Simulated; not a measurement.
Species: C$_{2}$H$_{5}$ (charge 0, doublet). SMILES: C[CH2]

Atoms: C1, C2, H3, H4, H5, H6, H7. Bonds: C1-C2, C1-H3, C1-H4, C1-H5, C2-H6, C2-H7.

Optimised bond lengths (Å) and angles (degrees) at several levels: HF/def2-TZVP with the program; r2SCAN/def2-TZVP with the program; MP2/def2-TZVP with the program.

| coordinate | HF/def2-TZVP | r2SCAN/def2-TZVP | MP2/def2-TZVP |
|---|---|---|---|
| C1-C2 | 1.494 | 1.482 | 1.486 |
| C1-H3 | 1.090 | 1.101 | 1.098 |
| C1-H4 | 1.084 | 1.093 | 1.091 |
| C2-H6 | 1.074 | 1.083 | 1.079 |
| C2-C1-H3 | 111.5 | 111.9 | 111.7 |
| C2-C1-H4 | 111.3 | 111.9 | 111.6 |
